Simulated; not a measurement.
Debugging a ladder of methods at one geometry of C2H5NS, SMILES CC(=N)S (the DFT code, driven from Python).

`methods.py`:
```python
"""One geometry of C2H5NS, method by method."""

import dft

geometry_ang = [
    ("C", [0.5766, 0.793, -0.3277]),
    ("C", [-0.0543, -0.5142, -0.0612]),
    ("N", [0.3301, -1.5777, -0.6628]),
    ("S", [-1.2595, -0.6222, 1.1046]),
    ("H", [0.9528, 1.2518, 0.5596]),
    ("H", [-0.2511, 1.5226, -0.7177]),
    ("H", [1.3471, 0.7643, -1.0859]),
    ("H", [-0.1515, -2.3483, -0.2926]),
    ("H", [-1.4017, 0.6843, 1.4664]),
]
molecule = dft.Crystal.molecule()
for symbol, xyz in geometry_ang:
    molecule = molecule.atom(symbol, xyz)

calculation = molecule.basis(gaussian="def2-SVP")

methods = ["mp2", "ccsd", "ccsd_t"]
reports = [calculation.correlation(m).run(threads=1).report for m in methods]
print(f"Hartree-Fock reference {reports[0]['reference_energy_ev'] / 27.211386246:.6f} Ha")
best = reports[-1]["free_energy_ev"] - reports[-1]["reference_energy_ev"]
for method, each in zip(methods, reports):
    gained = each["free_energy_ev"] - each["reference_energy_ev"]
    print(f"{method:8s} total {each['free_energy_ev'] / 27.211386246:.6f} Ha  correlation {gained:9.4f} eV  ({100 * gained / best:.1f} % of the last)")
```

```console
$ python methods.py
Traceback (most recent call last):
  File "methods.py", line 20, in <module>
    calculation = molecule.basis(gaussian="def2-SVP")
                  ^^^^^^^^^^^^^^
AttributeError: 'Crystal' object has no attribute 'basis'
```

Find the fault and give the corrected script.

The fault: settings are called on the crystal, without .calculation(). The change:

```diff
--- before
+++ after
@@ -19,3 +19,3 @@
 
-calculation = molecule.basis(gaussian="def2-SVP")
+calculation = molecule.calculation().basis(gaussian="def2-SVP")
```

The mended script runs so:

```console
$ python methods.py
Hartree-Fock reference -530.370729 Ha
mp2      total -530.945584 Ha  correlation  -15.6426 eV  (90.0 % of the last)
ccsd     total -530.988154 Ha  correlation  -16.8010 eV  (96.7 % of the last)
ccsd_t   total -531.009400 Ha  correlation  -17.3791 eV  (100.0 % of the last)
```

Notes:
- Total energies depend on the basis set; only differences at equal settings carry meaning.
- The geometry is a force-field or estimated start, not a minimum of this method, and the basis set is short of its limit. A lower total doesn't mark the better method: functionals have no common bound, and MP2 and coupled cluster aren't variational.
- Inner cores stay frozen, so this is valence correlation.
- The whole script took 9.2 s on 1 thread of AMD EPYC 7B13 (Zen 3), on a shared host, peak memory 0.34 GiB.
